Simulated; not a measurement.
Born–Oppenheimer molecular dynamics of CHNaS (4 atoms, charge 0, multiplicity 1). It starts from a relaxed structure.

Computed with an electronic-structure code, RKS PBE0-D4/def2-SVP.

```json
{"ensemble": "NVT, Langevin thermostat", "time step": "0.5 fs", "steps asked": "100", "set temperature": "500 K", "friction": "0.001 /fs", "seed": "527611"}
```

First frame:

```xyz
4
Properties=species:S:1:pos:R:3
Na 1.231 -0.136 1.507
C -0.194 -0.388 -0.247
S -0.185 1.281 -0.196
H -0.852 -0.758 -1.063
```

(1) What does the run give?

(2) What happens to the structure?

(3) How do temperature and energy run in time?

Answers

(1) All steps were run.

```yaml
steps_done: 100
time_covered: 50 fs
mean_temperature_over_the_second_half: 221 K
spread_of_the_potential_energy_over_the_second_half: 6.9 meV per atom
mean_potential_energy_of_the_second_half_above_the_start: 13.0 meV per atom
```

The mean temperature of the second half is 56 % below the set value. A run of 0.05 ps of so small a system gives no equilibrium averages.

(2) The same pairs are bonded in the first frame and the last. Pairs count as bonded within 1.25 times the sum of covalent radii (0.12 Å more for H–H). This is one draw of velocities; another would differ in detail.

(3) 
```csv
time (fs),T (K),potential energy less start (eV)
0.0,375,0.000
2.5,212,0.090
5.0,267,0.051
7.5,267,0.053
10.0,225,0.064
12.5,277,0.040
15.0,180,0.093
17.5,324,0.013
20.0,180,0.095
22.5,317,0.021
25.0,194,0.073
27.5,247,0.041
30.0,261,0.030
32.5,212,0.048
35.0,251,0.031
37.5,148,0.081
40.0,275,0.017
42.5,146,0.097
45.0,313,0.012
47.5,160,0.088
50.0,249,0.045
```

Run time: 97 s on 1 thread of Arm Neoverse V1, with other jobs on the host, peak memory 0.088 GiB.
